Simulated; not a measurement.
System: rock-salt MgSe. Method: B3LYP (VWN-RPA form) (PAW).

Numerical settings: plane-wave cutoff 520 eV, 8×8×8 k mesh, finite displacements, scalar-relativistic PAW data made under PBE.

Cell (relaxed at this level):

```yaml
crystal:
  lattice:
    - [0.00000, 2.76301, 2.76301]
    - [2.76301, 0.00000, 2.76301]
    - [2.76301, 2.76301, 0.00000]
  atoms:
    - { symbol: Mg, position: [0.00000, 0.00000, 0.00000] }
    - { symbol: Se, position: [0.50000, 0.50000, 0.50000] }
```

Q: Give the computed TO(Γ) frequency.

A: 
TO(Γ) frequency: 150 cm⁻¹
